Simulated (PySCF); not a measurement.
Consider `FC(F)=CCl` (C2HClF2). Atom numbers as in the mapped SMILES `[F:1][C:2]([F:3])=[CH:4][Cl:5]`.

Level of theory: ωB97X-D3(BJ)/ma-def2-TZVP single points in PySCF, grid level 2; every species was optimised with PBE0-D3(BJ)/ma-def2-SVP. The prefix ma- adds one diffuse s and one diffuse p function on all atoms but H. ωB97X-D3(BJ) is ωB97X-V with D3(BJ) in place of VV10. Thermal corrections: PBE0-D3(BJ)/ma-def2-SVP frequencies, unscaled, ideal gas at 298.15 K and 1 bar, quasi-RRHO entropy.

(1) What are the vertical and the adiabatic ionisation energy for forming the radical cation?

(2) Where does the unpaired spin of the relaxed radical cation sit?

(3) What oxidation potential follows in DMSO (IEF-PCM), given that Fc+/Fc comes at 4.53 V absolute with this functional and basis?

(4) How far is −ε(HOMO) from the vertical value by ΔSCF?

Answers

(1) 9.97 eV vertical and 9.64 eV adiabatic, the latter with zero-point energy.

(2) C4 (alkene carbon) 0.38, Cl5 (chlorine) 0.26, C2 (alkene carbon) 0.24 (intrinsic atomic orbital populations).

(3) In the gas phase ΔG of oxidation is 9.620 eV, and solvation is -7.7 kJ/mol for the parent and -259.6 kJ/mol for the product, so the absolute potential is 7.01 V, or 2.48 V against Fc+/Fc. Fc+/Fc in DMSO, 4.53 V, is ωB97X-D3(BJ)/ma-def2-TZVP on PBE0-D3(BJ)/def2-SVP structures with GFN2-xTB thermal terms. Benchmark calculations put it near 5.0 V in acetonitrile and DMSO, so it is about 0.5 V low, and the value against it can read up to that much too high. The solvent is electrostatics only, on gas-phase structures; the absolute scale refers to an electron at rest in vacuum.

(4) −ε(HOMO) = 9.85 eV, which is 0.11 eV below the ΔSCF value.

Note: spin-orbit coupling is left out of the energies, which matters for open shells on the heavier atoms.

Differences come from unrounded values, so a last digit can differ from that of the printed terms.

Time and hardware: the PySCF run behind this (6 atoms in its input) took 8.8 min on one thread of Arm Neoverse V1, with a peak memory of 0.68 GiB. The host was shared, so the time is rough.
